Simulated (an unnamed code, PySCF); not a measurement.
This unnamed-code input computes a BLYP/def2-TZVPD energy:

Unnamed-code input:
```yaml
crystal:
  periodic: [false, false, false]
  atoms:
    - {symbol: B, position_ang: [-0.00000000, -0.00000000, 0.00000000]}
    - {symbol: H, position_ang: [-1.14940675, -0.10568714, -0.28676459]}
    - {symbol: H, position_ang: [0.42885717, -0.56396088, 0.95528489]}
    - {symbol: H, position_ang: [0.72054958, 0.66964802, -0.66852031]}
basis:
  gaussian:
    orbitals: def2-TZVPD
hamiltonian:
  xc: {name: BLYP}
output: {forces: true}
```

Problem. Write an input for the same energy in PySCF and say what it gives.

Solution. 
```python
from pyscf import gto, scf, dft

mol = gto.M(
    atom='''
    B    -0.00000000   -0.00000000    0.00000000
    H    -1.14940675   -0.10568714   -0.28676459
    H     0.42885717   -0.56396088    0.95528489
    H     0.72054958    0.66964802   -0.66852031
    ''',
    basis='def2-tzvpd',
    charge=0,
    spin=0,
    verbose=4,
)

mf = dft.RKS(mol, xc='blyp').density_fit(auxbasis='def2-universal-jkfit')
mf.grids.level = 3
mf.conv_tol = 1e-9
mf.max_cycle = 100
mf.max_memory = 1500
mf.kernel()
if not mf.converged:
    mf = mf.newton()
    mf.kernel(mf.make_rdm1())
mf.analyze()
```
It gives -26.59091 Eh, and the unnamed code -26.59086 Eh, a difference of 0.05 mEh, from the treatment of integrals and grids.
